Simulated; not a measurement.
in.yaml

```yaml
crystal:
  periodic: [false, false, false]
  atoms:
    - {symbol: Be, position_ang: [0.000000, 0.000000, 0.000000]}
    - {symbol: Mg, position_ang: [0.000000, 0.000000, 6.009000]}
basis:
  gaussian: {orbitals: def2-SVPD}
total_charge: -1
magnetization: {spin_polarized: true, initial_magnetization: 1}
correlation: {method: ccsd, electrons: outside_noble_gas, diis_vectors: 12}
```

```sh
$ dft run in.yaml --threads 1 --pin off --events-out ev --progress --plain --max-ram 2393MiB
```

Log:

```
309 factors; integrals over basis functions are off by at most 2.0e-4 eV
mean field evaluation 1: about -5824.6445 eV, gradient 2.2e0 eV
mean field evaluation 2: about -5824.7368 eV, gradient 2.2e0 eV
mean field evaluation 4: about -5825.0010 eV, gradient 5.5e-1 eV
mean field evaluation 8: about -5825.0286 eV, gradient 5.7e-2 eV
mean field evaluation 16: about -5825.0297 eV, gradient 3.3e-2 eV
mean field evaluation 32: about -5825.0441 eV, gradient 1.8e-1 eV
mean field evaluation 64: about -5825.1435 eV, gradient 1.5e-6 eV
mean field evaluation 96: about -5824.9246 eV, gradient 1.1e0 eV
mean field evaluation 128: about -5825.0326 eV, gradient 1.6e-1 eV
mean field evaluation 160: about -5825.1255 eV, gradient 7.6e-1 eV
...
mean field evaluation 2080: about -5825.0276 eV, gradient 1.1e-1 eV
mean field evaluation 2112: about -5825.0423 eV, gradient 4.5e-3 eV
mean field evaluation 2144: about -5825.0201 eV, gradient 3.8e-1 eV
mean field evaluation 2176: about -5824.4997 eV, gradient 2.1e0 eV
mean field evaluation 2208: about -5821.1853 eV, gradient 4.0e0 eV
mean field evaluation 2240: about -5824.3688 eV, gradient 2.5e0 eV
mean field evaluation 2272: about -5820.8438 eV, gradient 5.2e0 eV
mean field evaluation 2304: about -5822.8451 eV, gradient 3.7e-1 eV
mean field evaluation 2336: about -5825.0158 eV, gradient 2.2e-1 eV
mean field -5825.14349379 eV, -214.0700749728 hartree, gradient 1.6e-6 eV, S^2 0.902431; 48 other end points of the search recorded, 0 dependent functions left out
determinant -5825.14349379 eV, -214.0700749728 hartree, with singles and doubles -5827.28761953 eV, -214.1488701403 hartree
determinant -5825.04564539 eV, -214.0664791105 hartree, with singles and doubles -5827.26570804 eV, -214.1480649080 hartree
determinant -5825.04232749 eV, -214.0663571799 hartree, with singles and doubles -5827.26414182 eV, -214.1480073504 hartree
determinant -5825.03666801 eV, -214.0661491976 hartree, with singles and doubles -5827.26907304 eV, -214.1481885694 hartree
determinant -5825.03607877 eV, -214.0661275435 hartree, with singles and doubles -5827.26682304 eV, -214.1481058835 hartree
determinant -5825.02935612 eV, -214.0658804908 hartree, with singles and doubles -5827.26573920 eV, -214.1480660529 hartree
determinant -5824.68389502 eV, -214.0531850295 hartree, with singles and doubles -5826.76398285 eV, -214.1296268473 hartree
determinant -5823.22996762 eV, -213.9997541830 hartree, with singles and doubles -5824.36335046 eV, -214.0414052342 hartree
determinant -5823.22480248 eV, -213.9995643678 hartree, with singles and doubles -5824.34443104 eV, -214.0407099582 hartree
determinant -5823.22429281 eV, -213.9995456376 hartree, with singles and doubles -5824.32224163 eV, -214.0398945124 hartree
determinant -5823.19242152 eV, -213.9983743891 hartree, with singles and doubles -5825.07647169 eV, -214.0676119560 hartree
determinant -5823.19014937 eV, -213.9982908894 hartree, with singles and doubles -5824.40026062 eV, -214.0427616575 hartree
determinant -5823.18814816 eV, -213.9982173462 hartree, with singles and doubles -5824.39935907 eV, -214.0427285262 hartree
determinant -5823.18622427 eV, -213.9981466447 hartree, with singles and doubles -5824.93290392 eV, -214.0623359376 hartree
determinant -5823.18556430 eV, -213.9981223911 hartree, with singles and doubles -5824.95011725 eV, -214.0629685159 hartree
determinant -5823.18488677 eV, -213.9980974924 hartree, with singles and doubles -5824.96524202 eV, -214.0635243409 hartree
determinant -5823.07765868 eV, -213.9941569328 hartree, with singles and doubles -5824.18808795 eV, -214.0349644558 hartree
determinant -5822.73608303 eV, -213.9816042590 hartree, with singles and doubles -5824.26591183 eV, -214.0378244306 hartree
determinant -5822.73041144 eV, -213.9813958321 hartree, with singles and doubles -5824.29499234 eV, -214.0388931197 hartree
determinant -5822.54292635 eV, -213.9745058819 hartree, with singles and doubles -5824.89147532 eV, -214.0608134646 hartree
determinant -5822.37414807 eV, -213.9683033947 hartree, with singles and doubles -5824.07408527 eV, -214.0307749346 hartree
determinant -5822.18852707 eV, -213.9614819486 hartree, with singles and doubles -5824.99288782 eV, -214.0645403053 hartree
determinant -5822.18734377 eV, -213.9614384633 hartree, with singles and doubles -5825.00565104 eV, -214.0650093449 hartree
determinant -5822.18451125 eV, -213.9613343699 hartree, with singles and doubles -5824.99227601 eV, -214.0645178218 hartree
determinant -5822.13912563 eV, -213.9596664792 hartree, with singles and doubles -5824.80682723 eV, -214.0577027047 hartree
determinant -5822.12839353 eV, -213.9592720818 hartree, with singles and doubles -5824.79483398 eV, -214.0572619611 hartree
determinant -5825.14349379 eV, -214.0700749728 hartree, with singles and doubles -5827.30032318 eV, -214.1493369908 hartree
determinant -5825.04564539 eV, -214.0664791105 hartree, with singles and doubles -5827.26300228 eV, -214.1479654732 hartree
determinant -5825.04232749 eV, -214.0663571799 hartree, with singles and doubles -5827.26250454 eV, -214.1479471816 hartree
determinant -5825.03666801 eV, -214.0661491976 hartree, with singles and doubles -5827.26417540 eV, -214.1480085843 hartree
determinant -5825.03607877 eV, -214.0661275435 hartree, with singles and doubles -5827.26323033 eV, -214.1479738536 hartree
determinant -5825.02935612 eV, -214.0658804908 hartree, with singles and doubles -5827.26294747 eV, -214.1479634587 hartree
determinant -5824.68389502 eV, -214.0531850295 hartree, with singles and doubles -5826.77377430 eV, -214.1299866766 hartree
determinant -5825.13974277 eV, -214.0699371253 hartree, with singles and doubles -5827.29104899 eV, -214.1489961706 hartree
determinant -5825.13974277 eV, -214.0699371253 hartree, with singles and doubles -5827.30001206 eV, -214.1493255573 hartree
6 core orbitals not correlated: weight in the atoms' cores, before any rotation towards them, 1.000 or more for the frozen orbitals, at most 0.000 for the correlated occupied ones
reference -5825.13974277 eV, -214.0699371253 hartree; 3, 2 occupied and 24, 25 virtual orbitals, 309 factors
second order -1.20999896 eV of doubles, -0.00000000 eV of singles
cycle   1  -2.16026897 eV  change    3.2e-7 eV  update   2.4e-6
Total energy: -5827.30001174 eV, -214.1493255457 hartree
```

Ran on 1 thread of Arm Neoverse V1, shared host: 11 s wall, 0.16 GiB peak host memory.
